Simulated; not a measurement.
**How the smallest direct gap on the k points sampled of chalcopyrite AgAlS2 moves with the method**

No measured value is used here.

```json
[
 {"level (code)": "HSE06", "value (eV)": "3.11"},
 {"level (code)": "PBE0", "value (eV)": "3.80"},
 {"level (code)": "r²SCAN0", "value (eV)": "4.14"}
]
```

Computed values are for a static lattice. Spin–orbit coupling is included only where a level's name says +SOC; with heavier elements it mostly lowers gaps and can invert bands.  Values are at the PBEsol cell. Cutoffs differ between the levels. The program's density-functional and Hartree–Fock values are scalar-relativistic unless marked +SOC, with PAW data made under PBE.

The program is a quantum-chemistry and plane-wave code.
